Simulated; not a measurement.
A rate constant, worked out

An elementary step of CH$_{6}$N$_{2}$O, closed shell (CH₄N₂ ([NH][CH][NH2]) + H₂O → CH₄N₂ ([NH][CH][NH2]) + H₂O; H–N, H–O broken or loosened, H–O, N–H formed or tightened). The start structure is the complex of the reactants, bound by 0.46 eV, and the electronic barrier above it is 0.838 eV by CCSD(T) at an estimated basis limit (MP2 extrapolated from triple and quadruple zeta, plus CCSD(T) − MP2 in triple zeta). Computed with an electronic-structure code (basis: def2-TZVPP and def2-QZVPP); correlated methods freeze the cores. Extrapolation: Hartree–Fock as exp(−7.88 √X), correlation as X^−2.97. Harmonic wavenumbers at PBE0-D4/def2-TZVP, in cm⁻¹:

Start: 131, 172, 216, 236, 327, 437, 586, 715, 794, 849, 1057, 1119, 1153, 1361, 1430, 1619, 1665, 1745, 3077, 3382, 3488, 3586, 3745, 3916.

Saddle: 1351i, 227, 411, 455, 481, 570, 637, 653, 777, 1027, 1131, 1140, 1254, 1309, 1352, 1368, 1534, 1719, 1824, 2016, 3132, 3682, 3686, 3898.

(1) Work out the transition-state-theory rate constant at 600 K from these numbers alone (harmonic vibrations; rotation, path degeneracy and anharmonicity left out), and the Wigner tunnelling factor. Use 1 cm⁻¹ = 1.2398 × 10⁻⁴ eV and k_B = 8.617 × 10⁻⁵ eV/K.

The T1 diagnostic stays at or below 0.016.

Results:

(1) Zero-point energies, half the sums: start 36806/2 cm⁻¹ = 2.2817 eV; saddle, real modes only, 34283/2 cm⁻¹ = 2.1253 eV.
Barrier with zero-point energy: 0.838 + 2.1253 − 2.2817 = 0.6816 eV.
k_BT = 0.05170 eV, so the barrier is 13.18 k_BT.
Vibrational partition functions from the zero-point level, ln q = −Σ ln(1 − exp(−hν/k_BT)): start 6.310, saddle 3.527.
k = (k_BT/h) exp(ln q‡ − ln q) exp(−E0/k_BT), with log₁₀(k_BT/h in s⁻¹) = 13.10: log₁₀ k = 13.10 + (-2.783 − 13.18)/2.3026 = 6.17, so k ≈ 1 × 10^(6) s⁻¹.
Wigner factor: 1 + (hν‡/k_BT)²/24 = 1 + (3.24)²/24 = 1.44. A change of 1 kcal/mol (0.043 eV) in the barrier would change k by a factor of 2.3 at this temperature.

Labels in which every atom is bracketed show which atoms are joined, not bond orders.

For scale, one of the runs: CCSD(T)/def2-TZVPP, 208 basis functions, launched by `dft run in.yaml --threads 4 --pin off --events-out ev --progress --plain --max-ram 9574MiB`. Hardware: 4 CPU threads of an AMD EPYC 9R45, shared host. Wall time 15 s; peak host memory 3.1 GiB.
